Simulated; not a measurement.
Input file:

```yaml
crystal:
  periodic: [false, false, false]
  atoms:
    - {symbol: C, position_ang: [0.000000, 0.000000, -1.477467]}
    - {symbol: O, position_ang: [0.000000, 0.000000, -0.329767]}
    - {symbol: S, position_ang: [0.000000, 0.000000, 1.807233]}
basis:
  gaussian: {orbitals: 6-31G}
correlation: {active_space: {window: {electrons: 4, orbitals: 7}, fixed_orbitals: true, states: [{multiplicity: 1, weights: [0.5, 1]}], root: 0}}
```

```sh
$ dft run in.yaml --threads 1 --pin off --events-out ev --progress --plain --max-ram 2393MiB
```

Output:

```
606 factors; integrals over basis functions are off by at most 4.3e-8 eV
mean field evaluation 1: about -13877.2252 eV, gradient 2.3e1 eV
mean field evaluation 2: about -13877.2350 eV, gradient 2.3e1 eV
mean field evaluation 4: about -13879.5508 eV, gradient 5.3e0 eV
mean field evaluation 8: about -13879.6427 eV, gradient 3.4e-4 eV
mean field -13879.64268866 eV, -510.0674608485 hartree, gradient 1.8e-6 eV, S^2 0.000000; 0 other end points of the search recorded, 0 dependent functions left out
reference -13879.64268866 eV, -510.0674608485 hartree; 15, 15 occupied and 16, 16 virtual orbitals, 606 factors
state -13879.88902340 eV, -510.0765134832 hartree
state -13878.63047734 eV, -510.0302627685 hartree
Total energy: -13879.88902340 eV, -510.0765134832 hartree
```

Natural occupations, averaged over the states: 1.9824 1.3163 0.7002 0.0009 0.0001 0.0001 0.0000.

Ran on 1 thread of Arm Neoverse V1, shared host: 0.27 s wall, 0.16 GiB peak host memory.
